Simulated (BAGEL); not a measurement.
# HF/def2-SV(P) (DC, density fitting with svp-jkfit) run of P3H3 (cyclo-(PH)3)

Aim: the energy change on altering one bond length of P3H3 (cyclo-(PH)3) at HF/def2-SV(P) (DC, density fitting with svp-jkfit), from 2 runs. 

The calculation is run with BAGEL 1.2.2.

7 further runs of the same task are left out: 4 that didn't finish, 3 set aside as unsound or not needed.

### Step 1. The molecule

The species is P3H3 (6 atoms), meant as a singlet with charge 0. The coordinates come from a GFN2-xTB relaxation.

Bond lengths: P1–P2 2.199 Å, P1–P3 2.168 Å, P2–P3 2.168 Å, P1–H4 1.401 Å, P2–H5 1.401 Å, P3–H6 1.401 Å. Angles: P1–P2–P3 59.5°, P2–P1–P3 59.5°, P1–P3–P2 60.9°, P1–P2–H5 97.4°, P3–P2–H5 94.1°, P2–P1–H4 97.4°, P3–P1–H4 94.1°, P1–P3–H6 93.9°, P2–P3–H6 93.9°.

### Step 2. The energy at HF/def2-SV(P) (DC, density fitting with svp-jkfit)

Contents of calc.json:

```json
{ "bagel": [

{
  "title": "molecule",
  "basis": "def2-sv_p_.json",
  "df_basis": "svp-jkfit",
  "angstrom": false,
  "finite_nucleus": true,
  "geometry": [
    { "atom": "P", "xyz": [     2.04056406,    -0.82441192,     1.05531755 ] },
    { "atom": "P", "xyz": [    -0.29468389,     2.42179741,    -0.07403947 ] },
    { "atom": "P", "xyz": [    -0.82802130,    -1.23591868,    -1.84064994 ] },
    { "atom": "H", "xyz": [     0.47581414,    -1.70766991,     2.99946779 ] },
    { "atom": "H", "xyz": [    -2.24036481,     2.06809737,     1.68591916 ] },
    { "atom": "H", "xyz": [     0.84671069,    -0.72191317,    -3.82603400 ] }
  ]
},

{ "title": "hf" },

{ "title": "dhf", "gaunt": false, "breit": false }

]}
```

The basis set def2-SV(P) is read from a file made from the Basis Set Exchange's data (not shown).

Launch:

```sh
BAGEL_NUM_THREADS=1 BAGEL calc.json > calc.out
```

What it wrote:

```text
* using 1 threads per process

  ===============================================================
  ===============================================================

  *** Geometry ***

  { "atom" : "P", "xyz" : [      2.040564,     -0.824412,      1.055318 ] },
  { "atom" : "P", "xyz" : [     -0.294684,      2.421797,     -0.074039 ] },
  { "atom" : "P", "xyz" : [     -0.828021,     -1.235919,     -1.840650 ] },
  { "atom" : "H", "xyz" : [      0.475814,     -1.707670,      2.999468 ] },
  { "atom" : "H", "xyz" : [     -2.240365,      2.068097,      1.685919 ] },
  { "atom" : "H", "xyz" : [      0.846711,     -0.721913,     -3.826034 ] },

  Number of auxiliary basis functions:      438

  Since a DF basis is specified, we compute 2- and 3-index integrals:
    o Being stored without compression. Storage requirement is 0.013 GB

  Number of basis functions:       60
  Number of electrons      :       48

    * METHOD: MOLECULE                             0.13

  *** RHF ***

  === Nuclear Repulsion ===
   199.1717417205

      * DIIS with orbital gradients will be used.

  === RHF iteration (def2-sv_p_.json) ===
      0      -1023.57649606          0.00920821           0.04
      1      -1023.61402589          0.00320455           0.04
      2      -1023.61870080          0.00116990           0.04
      3      -1023.61960610          0.00019184           0.04
      4      -1023.61965527          0.00005876           0.04
      5      -1023.61965925          0.00001687           0.04
      6      -1023.61965954          0.00000545           0.04
      7      -1023.61965957          0.00000141           0.04
      8      -1023.61965957          0.00000045           0.04
      9      -1023.61965957          0.00000016           0.04
     10      -1023.61965957          0.00000004           0.04
     11      -1023.61965957          0.00000002           0.04
     12      -1023.61965957          0.00000001           0.04
    * SCF iteration converged.

    * Permanent dipole moment:
           (    0.211415,     0.087869,    -0.184463) a.u.

    * METHOD: HF                                   0.59

  *** Geometry (Relativistic) ***

  *** Dirac HF ***

  === Nuclear Repulsion ===
   199.1717417205

      * DIIS with orbital gradients will be used.

  === Dirac RHF iteration (def2-sv_p_.json, RKB) ===
imaginary part of energy is nonzero!! Perhaps Fock is not Hermite for some reasons 1.645078904e-12
      0      -1026.08933631          0.00039502           3.43
      1      -1026.08930836          0.00000922           3.63
      2      -1026.08931040          0.00000436           3.77
      3      -1026.08931077          0.00000165           3.79
      4      -1026.08931092          0.00000025           3.54
imaginary part of energy is nonzero!! Perhaps Fock is not Hermite for some reasons -1.170578168e-12
      5      -1026.08931093          0.00000006           3.56
      6      -1026.08931093          0.00000002           3.53
      7      -1026.08931093          0.00000001           3.54
    * SCF iteration converged.

    * Permanent dipole moment: Dirac Hartree-Fock
           (    0.208075,     0.086523,    -0.181428) a.u.

    * METHOD: DHF                                 32.95

  ===============================================================
```

Run time: 34 s. Hardware: 1 thread of Arm Neoverse V2, shared host; peak memory 0.57 GiB.

### Step 3. The distorted shape at the same level

Contents of job.json:

```json
{ "bagel" : [

{
  "title" : "molecule",
  "basis" : "def2-sv_p_.json",
  "df_basis" : "svp-jkfit",
  "angstrom" : false,
  "finite_nucleus" : true,
  "geometry" : [
    { "atom" : "P", "xyz" : [     1.20320752,    -1.08141089,     2.04799825 ] },
    { "atom" : "P", "xyz" : [    -1.13204043,     2.16479844,     0.91864122 ] },
    { "atom" : "P", "xyz" : [    -1.66537784,    -1.49291765,    -0.84796924 ] },
    { "atom" : "H", "xyz" : [    -0.36154240,    -1.96466888,     3.99214848 ] },
    { "atom" : "H", "xyz" : [    -3.07772135,     1.81109840,     2.67859985 ] },
    { "atom" : "H", "xyz" : [     0.84671069,    -0.72191317,    -3.82603400 ] }
  ]
},

{
  "title" : "hf"
},

{
  "title" : "dhf",
  "gaunt" : false,
  "breit" : false
}

]}
```

The basis set def2-SV(P) is read from a file made from the Basis Set Exchange's data (not shown).

Launch:

```sh
BAGEL_NUM_THREADS=1 BAGEL job.json > job.out
```

What it wrote:

```text
* using 1 threads per process

  ===============================================================
  ===============================================================

  *** Geometry ***

  { "atom" : "P", "xyz" : [      1.203208,     -1.081411,      2.047998 ] },
  { "atom" : "P", "xyz" : [     -1.132040,      2.164798,      0.918641 ] },
  { "atom" : "P", "xyz" : [     -1.665378,     -1.492918,     -0.847969 ] },
  { "atom" : "H", "xyz" : [     -0.361542,     -1.964669,      3.992148 ] },
  { "atom" : "H", "xyz" : [     -3.077721,      1.811098,      2.678600 ] },
  { "atom" : "H", "xyz" : [      0.846711,     -0.721913,     -3.826034 ] },

  Number of auxiliary basis functions:      438

  Since a DF basis is specified, we compute 2- and 3-index integrals:
    o Being stored without compression. Storage requirement is 0.013 GB

  Number of basis functions:       60
  Number of electrons      :       48

    * METHOD: MOLECULE                             0.12

  *** RHF ***

  === Nuclear Repulsion ===
   196.3632385674

      * DIIS with orbital gradients will be used.

  === RHF iteration (def2-sv_p_.json) ===
      0      -1023.49308284          0.00968265           0.04
      1      -1023.53211192          0.00409934           0.04
      2      -1023.53905371          0.00133554           0.04
      3      -1023.54044960          0.00032877           0.04
      4      -1023.54054030          0.00013004           0.04
      5      -1023.54056356          0.00003268           0.04
      6      -1023.54056484          0.00000765           0.04
      7      -1023.54056491          0.00000256           0.04
      8      -1023.54056492          0.00000089           0.04
      9      -1023.54056492          0.00000030           0.04
     10      -1023.54056492          0.00000013           0.04
     11      -1023.54056492          0.00000005           0.04
     12      -1023.54056492          0.00000002           0.04
     13      -1023.54056492          0.00000001           0.04
    * SCF iteration converged.

    * Permanent dipole moment:
           (    0.418376,     0.076987,    -0.643689) a.u.

    * METHOD: HF                                   0.60

  *** Geometry (Relativistic) ***

  *** Dirac HF ***

  === Nuclear Repulsion ===
   196.3632385674

      * DIIS with orbital gradients will be used.

  === Dirac RHF iteration (def2-sv_p_.json, RKB) ===
      0      -1026.01030373          0.00039515           3.52
      1      -1026.01027741          0.00001063           3.51
      2      -1026.01028005          0.00000546           3.53
      3      -1026.01028061          0.00000208           3.62
imaginary part of energy is nonzero!! Perhaps Fock is not Hermite for some reasons 1.517956591e-12
      4      -1026.01028087          0.00000051           3.65
imaginary part of energy is nonzero!! Perhaps Fock is not Hermite for some reasons -1.27759826e-12
      5      -1026.01028088          0.00000022           3.50
      6      -1026.01028088          0.00000005           3.49
      7      -1026.01028088          0.00000002           3.48
imaginary part of energy is nonzero!! Perhaps Fock is not Hermite for some reasons -1.61970832e-12
      8      -1026.01028088          0.00000000           3.61
    * SCF iteration converged.

    * Permanent dipole moment: Dirac Hartree-Fock
           (    0.418212,     0.076346,    -0.645192) a.u.

    * METHOD: DHF                                 36.11

  ===============================================================
```

Run time: 37 s. Hardware: 1 thread of Arm Neoverse V2, shared host; peak memory 0.57 GiB.

### Step 4. Summary of results

At HF/def2-SV(P) (DC, density fitting with svp-jkfit):

| quantity | value |
| --- | --- |
| first shape: total energy | -1026.08931 Eh |
| first shape: dipole moment | 0.74 D |
| distorted shape: total energy | -1026.01028 Eh |
| distorted shape: dipole moment | 1.96 D |
| energy change with the P3–H6 bond stretched from 1.401 to 2.102 Å | 2.151 eV |

**Reading.** With the P3–H6 bond stretched from 1.401 to 2.102 Å the energy rises by 2.15 eV (50 kcal/mol). The first shape isn't relaxed at this level, so the change isn't measured from a minimum.
